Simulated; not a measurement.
Program: an electronic-structure code.

Input file:

```yaml
crystal:
  periodic: [false, false, false]
  atoms:
    - { symbol: B, position_ang: [0.004778, -0.001427, -0.459744] }
    - { symbol: F, position_ang: [0.012789, 0.005703, 0.852058] }
    - { symbol: H, position_ang: [1.049211, -0.004638, -1.025808] }
    - { symbol: H, position_ang: [-1.046442, -0.004953, -1.013097] }
    - { symbol: C, position_ang: [-0.004088, 0.000814, 4.010555] }
    - { symbol: H, position_ang: [-0.585899, -0.902097, 3.976623] }
    - { symbol: H, position_ang: [1.067346, -0.04915, 3.943923] }
    - { symbol: H, position_ang: [-0.497593, 0.955647, 4.006991] }
magnetization:
  spin_polarized: true
  initial_magnetization: 1
basis:
  gaussian: { orbitals: "6-31G*" }
hamiltonian:
  xc: { name: BHLYP }
  dispersion: d4
neb:
  order_check: false
  images: 7
  f_tol: 0.05
  max_iterations: 8
  final_atoms:
    - { symbol: B, position_ang: [-0.04067102, 0.39788036, 0.20469547] }
    - { symbol: F, position_ang: [-0.56170941, -0.54697112, 1.74342791] }
    - { symbol: H, position_ang: [1.13099663, 0.21017822, 0.26841352] }
    - { symbol: H, position_ang: [-0.80566768, -0.09802426, -0.55204861] }
    - { symbol: C, position_ang: [-0.02425428, -0.07237262, 2.94645236] }
    - { symbol: H, position_ang: [-0.4424113, -0.6812, 3.73691445] }
    - { symbol: H, position_ang: [1.05167893, -0.17593666, 2.89476357] }
    - { symbol: H, position_ang: [-0.30785988, 0.96634508, 3.04888232] }
  initial_path: idpp
  optimiser: cg
```

Run as:

```bash
$ dft run input.yaml --threads 1 --pin off --max-ram 2048MiB --backend cpu --events-out ev --progress --plain --runs-dir out
```

Problem. What happens when this is run?

Solution. The program refused the input.

```
Error: YAML parse error: error: line 35 column 14: unknown variant `cg`, expected one of quadratic_models, fire, lbfgs
  --> <input>:35:14
   |
33 |     - { symbol: H, position_ang: [-0.30785988, 0.96634508, 3.04888232] }
34 |   initial_path: idpp
35 |   optimiser: cg
   |              ^ unknown variant `cg`, expected one of quadratic_models, fire, lbfgs
```

The BHLYP-D4/6-31G* path search behind this (8 atoms in its input) lasted 0.04 s of wall time on one thread of Intel Xeon Platinum 8259CL (Skylake/Cascade Lake). The host was shared with other jobs. The program was a development build.
